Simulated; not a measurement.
Harmonic frequencies (cm⁻¹) at PBE0-D4/def2-TZVP from the program: 102, 251, 283, 304, 318, 463, 648, 731, 883, 963, 980, 1027, 1044, 1118, 1201, 1255, 1312, 1332, 1402, 1452, 1478, 1484, 1725, 3055, 3106, 3134, 3149, 3154, 3167, 3245.

Each molecule was computed in one conformer, which needn't be the lowest.

Question: Which molecule is it?
A. `C/C=C/CCl`
B. `C=CCCCl`
C. `CC/C=C\Cl`
D. `C=CC(C)Cl`

Answer: D.

Wall-clock times of runs on species here: PBE0-D4/def2-TZVP vibrational analysis (4 runs), 2.6 to 3.1 min each. They ran on 4 threads of Arm Neoverse V1. Shared hosts; development build.
